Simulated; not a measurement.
Input file for the program: U-PBE/cc-pV(T+d)Z on AlH3 (SMILES [AlH3]), a point of a bond scan (R = 5.056 Å). Files ending in .json are basis or fitting sets from the Basis Set Exchange.

Input:
```yaml
crystal:
  periodic: [false, false, false]
  atoms:
    - {symbol: Al, position_ang: [0.00000000, 0.00000000, -0.00000000]}
    - {symbol: H, position_ang: [5.03471526, -0.46768288, -0.00504400]}
    - {symbol: H, position_ang: [-0.91324451, -1.28948502, 0.00099481]}
    - {symbol: H, position_ang: [-0.66010401, 1.43563592, 0.00058143]}
basis:
  gaussian:
    orbitals: cc-pV_T+d_Z.json
hamiltonian:
  xc: {name: PBE}
magnetization: {spin_polarized: true, initial_magnetization: 0}
```

The log:

```
WARN dft: RAYON_NUM_THREADS=2 ignored (pool sized by the plan → 2); use --threads N
Functional definition: PBE
integrals: 0.01 GiB planned
466 factors; their error is unknown
mean field: 0.17 GiB planned
mean field evaluation 1: about -6629.7115 eV, gradient 1.8e1 eV
mean field evaluation 2: about -6622.3400 eV, gradient 2.5e1 eV
mean field evaluation 4: about -6629.0308 eV, gradient 1.8e1 eV
mean field evaluation 8: about -6636.3592 eV, gradient 1.1e-1 eV
mean field evaluation 16: about -6637.2271 eV, gradient 1.2e0 eV
mean field evaluation 32: about -6637.4258 eV, gradient 1.0e-2 eV
mean field -6637.42584710 eV, -243.9209008721 hartree, gradient 4.2e-5 eV, S^2 0.998751; 3 other end points of the search recorded, 0 dependent functions left out
reference -6637.42589781 eV, -243.9209027356 hartree; 8, 8 occupied and 73, 73 virtual orbitals, 466 factors
Total energy: -6637.42589781 eV, -243.9209027356 hartree
```

The run converged. Its determinant has ⟨S²⟩ = 1.00, a mixture of spin states.

Cost: very roughly 1.9 core-seconds.
